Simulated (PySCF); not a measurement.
Ionisation of methoxyethane

System: `CCOC` (C3H8O). Non-hydrogen atoms are numbered in `[CH3:1][CH2:2][O:3][CH3:4]`.

Energies: ωB97X-D3(BJ)/ma-def2-TZVP (PySCF, density fitting, integration grid level 2) on PBE0-D3(BJ)/def2-SVP structures. ωB97X-D3(BJ) is ωB97X-V with D3(BJ) in place of VV10. Zero-point and thermal terms (298.15 K, 1 bar) come from unscaled PBE0-D3(BJ)/def2-SVP harmonic frequencies, with soft modes damped to free rotors in the entropy.

Frontier levels of the parent: HOMO -9.91 eV, LUMO 1.25 eV.

Oxidation to the radical cation:
```
Vertical ionisation energy (electronic)              : 9.87 eV
Adiabatic ionisation energy (with zero-point energy) : 9.54 eV
Adiabatic, electronic part                           : 9.66 eV
Vertical gap at the product's structure              : 9.34 eV
Inner reorganisation energy (four-point)             : 528 meV
Relaxation of product / of parent                    : 210 / 318 meV
⟨S²⟩ of the product                                  : 0.755
Largest spin populations                             : O3 0.71, H (on C2) 0.10
Largest changes of atomic charge                     : O3 0.42, H (on C4) 0.13, H (on C2) 0.10, H (on C4) 0.08
Distances that move most (Å)                         : C2–H 1.102 → 1.128; C1–C2 1.519 → 1.505; C4–H 1.109 → 1.098; C4–H 1.099 → 1.107
Potential in DMSO                                    : 7.02 V absolute, 2.49 V against Fc+/Fc computed at 4.53 V (solvation -12 → -253 kJ/mol)
```

Solvents are IEF-PCM continua (electrostatics only, gas-phase structures); absolute potentials refer to an electron at rest in vacuum. Fc+/Fc in DMSO, 4.53 V, is ωB97X-D3(BJ)/ma-def2-TZVP on PBE0-D3(BJ)/def2-SVP structures with GFN2-xTB thermal terms. Benchmark calculations put it near 5.0 V in acetonitrile and DMSO, so it is about 0.5 V low, and the value against it can read up to that much too high.

Measured values (NIST Chemistry WebBook, evaluated or the median of agreeing entries): vertical ionisation energy 9.77 eV (computed 9.87, difference 0.10); adiabatic ionisation energy 9.72 eV (computed 9.54, difference -0.18).

Run with `OMP_NUM_THREADS=1 python redox_run.py task.json out` on 1 thread of Arm Neoverse V1, a shared host. Structures, frequencies and single points: 8.4 min of wall time.
